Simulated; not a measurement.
## Worked example: the interaction energy

The pair of HCl (SMILES Cl, atoms 1–2) and CO₂ (SMILES O=C=O, atoms 3–5), both closed shells, in one local arrangement (a lower one may exist), relaxed at PBE0-D4/def2-TZVP:

```
5
angstrom
Cl -0.1342 0.3540 -2.8411
H 0.0209 -0.1564 -1.6757
O -0.0876 0.4412 2.5363
C 0.0373 -0.0639 1.5064
O 0.1638 -0.5751 0.4740
```

Both fragments are computed in the basis of the whole pair.

Basis: def2-TZVPPD and def2-QZVPPD; cores frozen in the correlated methods.

Energies in eV:

| quantity | pair | first fragment | second fragment |
| --- | --- | --- | --- |
| Hartree–Fock, triple zeta (X = 3) | -17628.04510 | -12519.95647 | -5108.05675 |
| Hartree–Fock, quadruple zeta (X = 4) | -17628.58832 | -12520.29255 | -5108.26324 |
| MP2 correlation, X = 3 | -21.96670 | -5.58976 | -16.33237 |
| MP2 correlation, X = 4 | -23.66475 | -6.09630 | -17.51898 |
| CCSD(T) correlation, X = 3 | -23.27721 | -6.37338 | -16.86579 |

(1) Work out the interaction energy at the basis limit: extrapolate Hartree–Fock as E(X) = E∞ + A exp(−7.88 √X) and the MP2 correlation as E(X) = E∞ + B X^−2.97 (the exponents that Neese and Valeev fitted for def2-TZVPP and QZVPP, reused here for the diffuse sets), then add CCSD(T) − MP2 in triple zeta.

T1 diagnostic: at most 0.019.

Results:

(1) Each step is linear, so take the differences first (pair − first fragment − second fragment): Hartree–Fock -0.03188 (X = 3) and -0.03253 (X = 4); MP2 correlation -0.04457 and -0.04947; CCSD(T) correlation -0.03804.
Two points give E∞ = E(4) + w [E(4) − E(3)], with w = 1/(exp(7.88 (2 − √3)) − 1) = 0.1377 for Hartree–Fock and w = 1/((4/3)^2.97 − 1) = 0.7407 for the correlation.
Hartree–Fock: -0.03253 + 0.1377 × (-0.00065) = -0.0326 eV.
MP2 correlation: -0.04947 + 0.7407 × (-0.00490) = -0.0531 eV.
CCSD(T) − MP2: -0.03804 − (-0.04457) = 0.0065 eV.
Sum: -0.0326 + (-0.0531) + 0.0065 = -0.0792 eV, or -1.83 kcal/mol. Plain CCSD(T) in triple zeta gives -0.0699 eV, so the larger basis shifts the result by -0.0093 eV.

For scale, one of the runs: CCSD(T)/def2-TZVPPD, 185 basis functions, launched by `dft run in.yaml --threads 2 --pin off --events-out ev --progress --plain --max-ram 5222MiB`. The run took 45 s on 2 CPU threads of an Arm Neoverse V1 (shared host), with 1.9 GiB of host memory at its peak.
